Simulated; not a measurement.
in.yaml

```yaml
crystal:
  periodic: [false, false, false]
  atoms:
    - {symbol: C, position_ang: [0.064568, 0.023749, -2.526034]}
    - {symbol: Al, position_ang: [-0.100306, 0.032123, -0.573140]}
    - {symbol: O, position_ang: [-0.023685, -0.000301, 1.066380]}
    - {symbol: H, position_ang: [0.059423, -0.055571, 2.032794]}
basis:
  gaussian: {orbitals: 6-31G}
magnetization: {spin_polarized: false, initial_magnetization: 2}
correlation: {active_space: {window: {electrons: 10, orbitals: 7}, fixed_orbitals: true, states: [{multiplicity: 3, weights: [1, 0.5, 1, 1]}], root: 3}}
accuracy: high
output: {forces: true}
```

```sh
$ dft run in.yaml --threads 1 --pin off --events-out ev --progress --plain --max-ram 2393MiB
```

Problem. Roughly how long does this take on 1 thread of Arm Neoverse V2, shared host, and how much host memory?

Solution. 0.84 s wall and 0.09 GiB.

```
693 factors; integrals over basis functions are off by at most 3.6e-9 eV
mean field evaluation 1: about -9658.3892 eV, gradient 3.5e1 eV
mean field evaluation 2: about -9658.3949 eV, gradient 3.5e1 eV
mean field evaluation 4: about -9660.9044 eV, gradient 1.8e0 eV
mean field evaluation 8: about -9660.9333 eV, gradient 1.4e-1 eV
mean field evaluation 16: about -9660.9340 eV, gradient 2.0e-8 eV
mean field -9660.93401034 eV, -355.0327764637 hartree, gradient 2.0e-8 eV, S^2 2.000000; 2 other end points of the search recorded, 0 dependent functions left out
reference -9660.93401034 eV, -355.0327764637 hartree; 15, 13 occupied and 18, 20 virtual orbitals, 693 factors
state -9661.22241556 eV, -355.0433751600 hartree
state -9658.61981348 eV, -354.9477312978 hartree
state -9658.57183208 eV, -354.9459680136 hartree
state -9657.93881885 eV, -354.9227052067 hartree
the calculation of the forces begins
Total energy: -9657.93881885 eV, -354.9227052067 hartree
Atom 0 at     0.064568     0.023749    -2.526034 Å, force     1.299780    -0.207096    -2.880949 eV/Å
Atom 1 at    -0.100306     0.032123    -0.573140 Å, force    -2.621557     0.482620     2.061702 eV/Å
Atom 2 at    -0.023685    -0.000301     1.066380 Å, force     1.632646    -0.500481     3.941185 eV/Å
Atom 3 at     0.059423    -0.055571     2.032794 Å, force    -0.310869     0.224957    -3.121939 eV/Å
Dipole moment:     0.541064    -0.123011     0.473480 e Å
```

Forces (eV/Å):
```
C    1.300 -0.207 -2.881
Al  -2.622  0.483  2.062
O    1.633 -0.500  3.941
H   -0.311  0.225 -3.122
```
